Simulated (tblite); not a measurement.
Species: C4H10S (charge +1 and doublet state).
Atom-mapped SMILES: `[CH3:1][CH2:2][S+:3][CH2:4][CH3:5]` (hydrogens: H6, H7, H8 on C1; H9, H10 on C2; H11, H12 on C4; H13, H14, H15 on C5)

Computed geometry: GFN2-xTB, gas phase. This method treats the open shell by occupation alone, without spin polarisation.

Problem. Give the optimised bond lengths and angles.

Solution. 
```json
{"bond": "C1–C2", "length (Å)": "1.527", "order": "single"}
{"bond": "C2–S3, S3–C4", "length (Å)": "1.803", "order": "single"}
{"bond": "C4–C5", "length (Å)": "1.511", "order": "single"}
{"bond": "C1–H6 and 5 like bonds", "length (Å)": "1.088", "order": "single"}
{"bond": "C2–H9 and 3 like bonds", "length (Å)": "1.092", "order": "single"}
```

Bonds in one row agree within 0.01 Å and their mean is given. Orders are formal, as drawn. A selection of angles:
```json
{"angle": "C2–C1–H6", "degrees": "108.4"}
{"angle": "C2–C1–H7", "degrees": "111.4"}
{"angle": "H6–C1–H7", "degrees": "108.5"}
{"angle": "H6–C1–H8", "degrees": "108.0"}
{"angle": "C1–C2–S3", "degrees": "109.9"}
{"angle": "C1–C2–H9", "degrees": "111.4"}
{"angle": "C1–C2–H10", "degrees": "109.7"}
{"angle": "S3–C2–H9", "degrees": "109.6"}
{"angle": "S3–C2–H10", "degrees": "106.1"}
{"angle": "H9–C2–H10", "degrees": "110.0"}
{"angle": "C2–S3–C4", "degrees": "102.0"}
{"angle": "S3–C4–C5", "degrees": "112.8"}
{"angle": "S3–C4–H11", "degrees": "106.8"}
{"angle": "H11–C4–H12", "degrees": "107.1"}
{"angle": "C4–C5–H13", "degrees": "109.4"}
```

Dihedral angles: C1–C2–S3–C4 90°; C2–S3–C4–C5 -170° (antiperiplanar). The mirror-image conformer, all signs reversed, is as good.

Point group: C1 (no symmetry element, even within 0.4 Å). Its GFN2-xTB frequencies are all real (lowest 34 cm⁻¹). 3 starts were optimised and ended at 0.00, 0.57 and 0.88 kcal/mol (GFN2-xTB); the lowest of these is shown.

The run took 0.39 s of wall time on Arm Neoverse V2, one thread (shared host). That covers the optimisation of the geometry.
